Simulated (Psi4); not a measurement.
# UM06-2X/def2-TZVP (density fitting with cc-pvdz-jkfit, sweep point 2) run of OH (SMILES [OH])

Aim: the vertical doublet–quartet gap of OH at UM06-2X/def2-TZVP (density fitting with cc-pvdz-jkfit, sweep point 2), from 2 runs. 

The results are computed with Psi4 1.11.

2 further runs of the same task are left out: 2 set aside as unsound or not needed.

## Step 1: The system as given

OH: 2 atoms, total charge 0, spin state doublet. SMILES: `[OH]`. The shape is that of a GFN2-xTB optimisation.

Bond lengths: O1–H2 0.963 Å.

## Step 2: The energy at UM06-2X/def2-TZVP (density fitting with cc-pvdz-jkfit, sweep point 2)

job.py

```python
import psi4

psi4.set_memory(1600000000)
psi4.set_num_threads(1)
psi4.set_output_file('psi4.out', False)

molecule = psi4.geometry("""
0 2
O      0.411770    -0.131830     0.212430
H     -0.411770     0.131830    -0.212430
units angstrom
symmetry c1
""")

psi4.set_options({
    'reference': 'uks',
    'puream': True,
    'scf_type': 'df',
    'dft_radial_points': 99,
    'dft_spherical_points': 590,
    'df_basis_scf': 'cc-pvdz-jkfit',
    'maxiter': 100,
})

e, wfn = psi4.energy("m06-2x/def2-TZVP", molecule=molecule, return_wfn=True)
print(f'total energy {e:.8f} hartree = {e * 27.211386:.5f} eV')
for k, v in sorted(psi4.core.scalar_variables().items()):
    print(f'{k:45s} {v:18.10f}')
```

On the command line:

```console
$ python job.py
```

psi4.out:

```text
[...]
  Running in c1 symmetry.
[...]
  Nuclear repulsion =    4.394007617076014
[...]
  Multiplicity = 2
[...]
  Nalpha       = 5
  Nbeta        = 4
[...]
    Number of basis functions: 37
[...]
   @DF-UKS iter   1:   -75.70207647945224   -4.85133e-01   7.37022e-03 ADIIS/DIIS
[...]
   @DF-UKS iter   8:   -75.73192597090049   -2.84427e-09   1.55316e-07 DIIS
[...]
   @S^2 Observed:                7.526559730E-01
[...]
    Orbital Energies [Eh]
    ---------------------
    Alpha Occupied:
       1A    -19.693068     2A     -1.146896     3A     -0.565962
       4A     -0.503563     5A     -0.440184
    Alpha Virtual:
       6A      0.061725     7A      0.428352     8A      0.460409
       9A      0.467602    10A      0.473523    11A      0.599847
      12A      1.245320    13A      1.268029    14A      1.481751
      15A      1.485076    16A      1.618862    17A      2.090801
      18A      2.110558    19A      2.155015    20A      2.553529
      21A      2.590029    22A      2.605112    23A      2.703078
      24A      3.691962    25A      5.103181    26A      5.104120
[...]
  @DF-UKS Final Energy:   -75.73192597090049
   => Energetics <=
    Nuclear Repulsion Energy =              4.3940076170760136
    One-Electron Energy =                -112.7079253764126463
    Two-Electron Energy =                  36.8289631376191267
    DFT Exchange-Correlation Energy =      -4.2469713491829966
    Empirical Dispersion Energy =           0.0000000000000000
    VV10 Nonlocal Energy =                  0.0000000000000000
    Total Energy =                        -75.7319259709005053
[...]
 Multipole Moments:
 ------------------------------------------------------------------------------------
     Multipole            Electronic (a.u.)      Nuclear  (a.u.)        Total (a.u.)
 ------------------------------------------------------------------------------------
 L = 1.  Multiply by 2.5417464519 to convert [e a0] to [Debye]
 Dipole X            :          0.0000000            0.0000000            0.0000000
 Dipole Y            :         -0.0000000            0.0000000           -0.0000000
 Dipole Z            :          0.1455742           -0.8493960           -0.7038218
 Magnitude           :                                                    0.7038218
[...]
```

On the terminal:

```text
total energy -75.73192597 hartree = -2060.77067 eV
CURRENT ENERGY                                    -75.7319259709
CURRENT REFERENCE ENERGY                          -75.7319259709
DD SOLVATION ENERGY                                 0.0000000000
DFT FUNCTIONAL TOTAL ENERGY                       -75.7319259709
DFT TOTAL ENERGY                                  -75.7319259709
DFT VV10 ENERGY                                     0.0000000000
DFT XC ENERGY                                      -4.2469713492
GRID ELECTRONS ALPHA                                4.9999999991
GRID ELECTRONS BETA                                 3.9999999991
GRID ELECTRONS TOTAL                                8.9999999981
NUCLEAR REPULSION ENERGY                            4.3940076171
ONE-ELECTRON ENERGY                              -112.7079253764
PCM POLARIZATION ENERGY                             0.0000000000
PE ENERGY                                           0.0000000000
SCF ITERATION ENERGY                              -75.7319259709
SCF ITERATIONS                                      8.0000000000
SCF TOTAL ENERGY                                  -75.7319259709
TWO-ELECTRON ENERGY                                36.8289631376
XC GRID RADIAL POINTS                              99.0000000000
XC GRID SPHERICAL POINTS                          590.0000000000
XC GRID TOTAL POINTS                           113600.0000000000
```

It took 3.6 s on 1 thread of Intel Xeon 6975P-C (Granite Rapids), shared host; peak memory 0.5 GiB.

## Step 3: The quartet

run.py

```python
import psi4

psi4.set_memory('1600 MB')
psi4.set_num_threads(1)
psi4.core.set_output_file('ho.out', False)

geom = psi4.geometry("""
0 4
O      0.411770    -0.131830     0.212430
H     -0.411770     0.131830    -0.212430
units angstrom
symmetry c1
""")

psi4.set_options({
    'reference': 'uks',
    'puream': True,
    'scf_type': 'df',
    'dft_radial_points': 99,
    'dft_spherical_points': 590,
    'df_basis_scf': 'cc-pvdz-jkfit',
    'maxiter': 100,
})

result = psi4.energy("m06-2x/def2-TZVP", molecule=geom)
print('E =', round(result, 9))
for k, v in sorted(psi4.core.scalar_variables().items()):
    print(f'{k:45s} {v:18.10f}')
```

On the command line:

```console
$ python run.py
```

ho.out:

```text
[...]
  Running in c1 symmetry.
[...]
  Nuclear repulsion =    4.394007617076014
[...]
  Multiplicity = 4
[...]
  Nalpha       = 6
  Nbeta        = 3
[...]
    Number of basis functions: 37
[...]
   @DF-UKS iter   1:   -75.41165911512392   -1.94716e-01   5.66456e-03 DIIS/ADIIS
[...]
   @DF-UKS iter   7:   -75.43296937249477   -7.94489e-09   4.29054e-07 DIIS
[...]
   @S^2 Observed:                3.753889386E+00
[...]
    Orbital Energies [Eh]
    ---------------------
    Alpha Occupied:
       1A    -19.944908     2A     -1.378630     3A     -0.768903
       4A     -0.719246     5A     -0.719246     6A     -0.117027
    Alpha Virtual:
       7A      0.338009     8A      0.350494     9A      0.350494
      10A      0.359197    11A      0.519343    12A      1.135251
      13A      1.135251    14A      1.304804    15A      1.304804
      16A      1.499316    17A      1.962206    18A      1.962206
      19A      2.023791    20A      2.373989    21A      2.373989
      22A      2.413521    23A      2.523641    24A      3.513658
      25A      4.894165    26A      4.894165    27A      4.897532
[...]
  @DF-UKS Final Energy:   -75.43296937249477
   => Energetics <=
    Nuclear Repulsion Energy =              4.3940076170760136
    One-Electron Energy =                -110.7972857329974659
    Two-Electron Energy =                  35.1393177672719190
    DFT Exchange-Correlation Energy =      -4.1690090238452306
    Empirical Dispersion Energy =           0.0000000000000000
    VV10 Nonlocal Energy =                  0.0000000000000000
    Total Energy =                        -75.4329693724947674
[...]
 Multipole Moments:
 ------------------------------------------------------------------------------------
     Multipole            Electronic (a.u.)      Nuclear  (a.u.)        Total (a.u.)
 ------------------------------------------------------------------------------------
 L = 1.  Multiply by 2.5417464519 to convert [e a0] to [Debye]
 Dipole X            :         -0.0000000            0.0000000           -0.0000000
 Dipole Y            :         -0.0000000            0.0000000           -0.0000000
 Dipole Z            :          2.0440512           -0.8493960            1.1946552
 Magnitude           :                                                    1.1946552
[...]
```

The script printed:

```text
E = -75.432969372
CURRENT ENERGY                                    -75.4329693725
CURRENT REFERENCE ENERGY                          -75.4329693725
DD SOLVATION ENERGY                                 0.0000000000
DFT FUNCTIONAL TOTAL ENERGY                       -75.4329693725
DFT TOTAL ENERGY                                  -75.4329693725
DFT VV10 ENERGY                                     0.0000000000
DFT XC ENERGY                                      -4.1690090238
GRID ELECTRONS ALPHA                                5.9999999991
GRID ELECTRONS BETA                                 2.9999999991
GRID ELECTRONS TOTAL                                8.9999999981
NUCLEAR REPULSION ENERGY                            4.3940076171
ONE-ELECTRON ENERGY                              -110.7972857330
PCM POLARIZATION ENERGY                             0.0000000000
PE ENERGY                                           0.0000000000
SCF ITERATION ENERGY                              -75.4329693725
SCF ITERATIONS                                      7.0000000000
SCF TOTAL ENERGY                                  -75.4329693725
TWO-ELECTRON ENERGY                                35.1393177673
XC GRID RADIAL POINTS                              99.0000000000
XC GRID SPHERICAL POINTS                          590.0000000000
XC GRID TOTAL POINTS                           113600.0000000000
```

It took 3.6 s on 1 thread of Intel Xeon 6975P-C (Granite Rapids), shared host; peak memory 0.5 GiB.

## Step 4: Outcome

At UM06-2X/def2-TZVP (density fitting with cc-pvdz-jkfit, sweep point 2):

| quantity | value |
| --- | --- |
| doublet: total energy | -75.73193 Eh |
| doublet: dipole moment | 1.79 D |
| doublet: HOMO energy (highest over α and β) | -11.01 eV |
| doublet: LUMO energy (lowest over α and β) | -2.66 eV |
| doublet: ⟨S²⟩ | 0.753 |
| quartet: total energy | -75.43297 Eh |
| quartet: dipole moment | 3.04 D |
| quartet: HOMO energy (highest over α and β) | -3.18 eV |
| quartet: ⟨S²⟩ | 3.754 |
| vertical energy of the quartet above the doublet | 8.135 eV |

At this shape the quartet lies 8.14 eV (785 kJ/mol) above the doublet.
